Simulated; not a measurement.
Input file:

```yaml
crystal:
  periodic: [false, false, false]
  atoms:
    - {symbol: Ga, position_ang: [0.050000, 1.088252, 1.441008]}
    - {symbol: H, position_ang: [0.000000, 1.038252, 1.391008]}
    - {symbol: H, position_ang: [0.000000, -1.038252, 1.391008]}
basis:
  gaussian: {orbitals: 6-31G}
magnetization: {spin_polarized: false, initial_magnetization: 3}
correlation: {active_space: {window: {electrons: 3, orbitals: 8}, fixed_orbitals: true}}
output: {forces: true}
```

```sh
$ dft run in.yaml --threads 1 --pin off --events-out ev --progress --plain --max-ram 2393MiB
```

(1) What does the program do with this input?

Results:

(1) Converged. The input was made wrong on purpose (atoms on top of each other), so the run isn't a sound calculation of what was asked.
```
316 factors; integrals over basis functions are off by at most 3.0e-4 eV
mean field evaluation 1: about -49515.3558 eV, gradient 5.7e1 eV
mean field evaluation 2: about -49515.3869 eV, gradient 5.7e1 eV
mean field evaluation 4: about -49518.4293 eV, gradient 1.5e0 eV
mean field evaluation 8: about -49518.4687 eV, gradient 7.0e-3 eV
mean field evaluation 16: about -49518.3520 eV, gradient 1.2e0 eV
mean field -49518.46867388 eV, -1819.7701589414 hartree, gradient 9.5e-6 eV, S^2 3.750000; 2 other end points of the search recorded, 0 dependent functions left out
reference -49518.46867388 eV, -1819.7701589414 hartree; 18, 15 occupied and 15, 18 virtual orbitals, 316 factors
state -49518.49485919 eV, -1819.7711212338 hartree
the calculation of the forces begins
Total energy: -49518.49485919 eV, -1819.7711212338 hartree
Atom 0 at     0.050000     1.088252     1.441008 Å, force 28215.220433 28212.220000 28215.220433 eV/Å
Atom 1 at     0.000000     1.038252     1.391008 Å, force -28215.292680 -28212.269612 -28215.292680 eV/Å
Atom 2 at     0.000000    -1.038252     1.391008 Å, force     0.072246     0.049613     0.072246 eV/Å
Dipole moment:    -0.014123    -0.040400    -0.014123 e Å
```

The calculation behind this (3 atoms in its input) took 0.42 s on one thread of Intel Xeon 6975P-C. The host was shared, so the time is rough. The program was a development build.
